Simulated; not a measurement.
A run for the program: R-B3LYP/def2-TZVPPD on CH4O (SMILES CO) with ghost functions, monomers drawn apart or pushed together. Files ending in .json are basis or fitting sets from the Basis Set Exchange.

Input:
```yaml
crystal:
  periodic: [false, false, false]
  atoms:
    - {symbol: C, position_ang: [-0.06586013, -0.26978429, 6.50098838]}
    - {symbol: O, position_ang: [0.61815458, 0.62688668, 5.63367067]}
    - {symbol: H, position_ang: [0.04897989, 0.01360023, 7.55204200]}
    - {symbol: H, position_ang: [0.38357362, -1.25053658, 6.35506749]}
    - {symbol: H, position_ang: [-1.13183135, -0.33859171, 6.26155794]}
    - {symbol: H, position_ang: [0.23892333, 1.50608500, 5.73113331]}
basis:
  gaussian:
    orbitals: def2-TZVPPD.json
    ghost_atoms:
      - {symbol: Si, position_ang: [-0.17894057, -0.14022198, 0.27364835]}
      - {symbol: H, position_ang: [-1.13385649, -0.88963971, 1.11926127]}
      - {symbol: H, position_ang: [-0.32352434, 1.31513495, 0.49873643]}
      - {symbol: H, position_ang: [-0.51249443, -0.41717437, -1.14717978]}
      - {symbol: H, position_ang: [1.20733477, -0.58065471, 0.52665788]}
hamiltonian:
  xc: {name: B3LYP}
scf: {lower_state_search: off}
```

The log:

```
WARN dft: RAYON_NUM_THREADS=1 ignored (pool sized by the plan → 1); use --threads N
Functional definition: B3LYP
these checks for a lower state are left out or cut short: stability, starts, cluster_reference, orbital_swaps, neighbouring_geometries, increment
integrals: 0.14 GiB planned
1104 factors; their error is unknown
mean field: 1.19 GiB planned
mean field evaluation 1: about -3145.1009 eV, gradient 5.3e1 eV
mean field evaluation 2: about -3137.3757 eV, gradient 8.3e1 eV
mean field evaluation 4: about -3150.5278 eV, gradient 3.7e0 eV
mean field evaluation 8: about -3150.5474 eV, gradient 3.4e-2 eV
mean field -3150.54743955 eV, -115.7804828856 hartree, gradient 5.3e-6 eV, S^2 0.000000; 0 other end points of the search recorded, 0 dependent functions left out
reference -3150.54766591 eV, -115.7804912042 hartree; 9, 9 occupied and 252, 252 virtual orbitals, 1104 factors
Total energy: -3150.54766591 eV, -115.7804912042 hartree
Checks for a lower state left out: stability, starts, cluster_reference, orbital_swaps, neighbouring_geometries, increment
```

The calculation finished and met its thresholds.

Cost: roughly 2.3 core-seconds.
